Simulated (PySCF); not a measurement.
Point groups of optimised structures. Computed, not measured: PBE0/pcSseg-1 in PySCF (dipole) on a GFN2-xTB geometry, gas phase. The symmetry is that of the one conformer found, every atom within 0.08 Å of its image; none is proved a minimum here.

(1) `O` (water): symmetry, top, dipole?

(2) `[CH3:1][C:2]([CH3:3])([CH3:4])[c:5]1[cH:6][cH:7][s:8][cH:9]1`: symmetry, top, dipole?

(3) What symmetry has `[CH3:1][SiH:2]([CH3:3])[P:4]([CH3:5])[CH2:6][CH2:7][PH2:8]` with C1–Si2–P4–C5 -168°, Si2–P4–C6–C7 -85°, P4–C6–C7–P8 -39°, C6–C7–P8–H 97° and -171°?

(4) `CC(=S)C#CC(C)(C)C`: symmetry, top, dipole?

(5) Point group, rotor type and polarity of `N#[N+][O-]`?

Results:

(1) C2v; asymmetric top; symmetry number 2; 4 operations, which sort the 3 atoms into 2 sets; dipole 2.03 D, along b, the twofold axis; A, B, C = 871841, 420472, 283666 MHz.

(2) Cs; asymmetric top; symmetry number 1; 2 operations, which sort the 21 atoms into 16 sets; dipole 0.94 D, in the ab plane, which is the mirror; heavy atoms equivalent by symmetry: C1/C3.

(3) C1; asymmetric top; symmetry number 1; this conformer is chiral (no improper operation); dipole 1.94 D.

(4) C1; near-prolate asymmetric top; symmetry number 1; this conformer is chiral (no improper operation); dipole 3.65 D.

(5) C∞v; linear; symmetry number 1; dipole 0.02 D.

Cost: 5 timed runs behind this (PBE0/pcSseg-1 NMR shielding; inputs of 3 to 24 atoms) needed 1 s to 2.7 min of wall time each (median 44 s), on one thread of Intel Xeon Platinum 8375C or Intel Xeon at 2.5 GHz (where recorded). Some hosts were shared with other jobs, which can slow a run.
